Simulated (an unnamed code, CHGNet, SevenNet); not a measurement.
## Lattice parameter a of antifluorite Na2Se at several levels of theory

No measured value is used here.

```tsv
level (code)	value (Å)
CHGNet-r²SCAN	6.770
SevenNet-0	6.887
LDA (unnamed code)	6.644
PBE (unnamed code)	6.849
PBEsol (unnamed code)	6.772
PBE-D3(BJ) (unnamed code)	6.707
r²SCAN (unnamed code)	6.783
r²SCAN+rVV10 (unnamed code)	6.751
```

Cutoffs differ between the levels. The unnamed code's density-functional and Hartree–Fock values are scalar-relativistic unless marked +SOC, with PAW data made under PBE.

Machine-learned potentials (CHGNet-r²SCAN, SevenNet-0) are trained on DFT data: a solid inside that data is no test of them.

The unnamed code is a program for electronic structure.
